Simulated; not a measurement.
Pulling the pair apart

The pair of CO (SMILES [C-]#[O+], atoms 1–2) and OCS (SMILES O=C=S, atoms 3–5), both closed shells, in one local arrangement (a lower one may exist), relaxed at PBE0-D4/def2-TZVP:

```
5
angstrom
C 0.0119 0.0213 -1.8597
O 0.0289 0.0432 -2.9825
O -0.9429 -0.8822 1.3852
C -0.1109 -0.1116 1.5877
S 1.0130 0.9294 1.8693
```

OCS is shifted rigidly along the line between the mean atom positions of the two fragments (negative: closer). Counterpoise interaction energies in kcal/mol. Program: an electronic-structure code. Basis: def2-TZVPPD. Cores are frozen in the correlated methods. B3LYP uses VWN-RPA correlation.

| shift (Å) | wB97M-V | r2SCAN-D4 | B3LYP-D4 |
| --- | --- | --- | --- |
| -0.40 | -0.36 | -0.01 | -0.21 |
| -0.20 | -0.76 | -0.49 | -0.67 |
| 0.00 | -0.83 | -0.62 | -0.77 |
| 0.20 | -0.76 | -0.60 | -0.71 |
| 0.48 | -0.59 | -0.49 | -0.54 |
| 0.99 | -0.34 | -0.28 | -0.28 |
| 1.98 | -0.11 | -0.09 | -0.09 |
| 3.97 | -0.01 | -0.01 | -0.01 |

(1) What does CCSD(T) give at these shifts? (To be estimated.)

No T1 diagnostic of these runs exceeds 0.020.

Answers

(1) Computed: -0.06, -0.57, -0.71, -0.69, -0.56, -0.32, -0.10, -0.02 kcal/mol. For zero shift, CCSD(T) at an estimated basis limit (MP2 extrapolated from triple and quadruple zeta, plus CCSD(T) − MP2 in triple zeta) gives -0.84 kcal/mol. These are counterpoise interaction energies, counted from the two frozen fragments.

For scale, one of the runs: CCSD(T)/def2-TZVPPD, 205 basis functions, launched by `dft run in.yaml --threads 4 --pin off --events-out ev --progress --plain --max-ram 9574MiB`. Time: 53 s of wall clock on 4 CPU threads of an Arm Neoverse V1; the host was shared. Peak host memory: 2.7 GiB.
